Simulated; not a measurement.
## fcc La (high-temperature phase)

Calculation: PBE-D4 (plane waves, PAW).

Settings: plane-wave cutoff 500 eV, 24×24×24 k mesh, Fermi–Dirac smearing 0.1 eV, scalar-relativistic PAW data made under PBE.

Cell (relaxed at this level):

Space group Fm-3m (No. 225); a = b = c = 5.1957 Å, α = β = γ = 90.00°

```tsv
atom	site	symmetry	x	y	z
La	4a	m-3m	0.0000	0.0000	0.0000
```
(The calculation used a cell of 1 atom; values per cell refer to that cell.)

| Quantity | Result |
|---|---|
| band gap | none |

Note: the relaxation could not lower the start's symmetry, so the cell can be a saddle point above a distorted one; the volume lies 5 % below that of the published cell.

Spin–orbit coupling is not included.

The computed numbers hold no vibrational or temperature effects.

Computing time: around 50 core-seconds (rough).
